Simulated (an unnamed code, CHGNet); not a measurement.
**How the equilibrium lattice constant a of rock-salt LiI moves with the method**

No measured value is used here.

| level (code) | value (Å) |
|---|---|
| CHGNet 0.3.0 | 6.012 |
| LDA (unnamed code) | ? |
| PBE (unnamed code) | 6.020 |
| PBEsol (unnamed code) | 5.902 |
| PBE-D3(BJ) (unnamed code) | 5.858 |
| rVV10 (unnamed code) | 5.996 |
| r²SCAN (unnamed code) | 6.019 |
| r²SCAN+SOC (unnamed code) | 6.021 |
| B3LYP (VWN-RPA form) (unnamed code) | 6.117 |
| PBE0 (unnamed code) | ? |
| Hartree–Fock (unnamed code) | ? |

Question: Fill in the missing entries.

Answer: 
- LDA (unnamed code), value (Å): 5.805
- PBE0 (unnamed code), value (Å): 5.982
- Hartree–Fock (unnamed code), value (Å): 6.279

Hartree–Fock gives the largest cell of these levels: it leaves out electron correlation, and with it the dispersion attraction between the ions. Cutoffs and k meshes differ between the levels. The unnamed code's density-functional and Hartree–Fock values are scalar-relativistic unless marked +SOC, with PAW data made under PBE.

Machine-learned potentials (CHGNet 0.3.0) are trained on DFT data: a solid inside that data is no test of them.
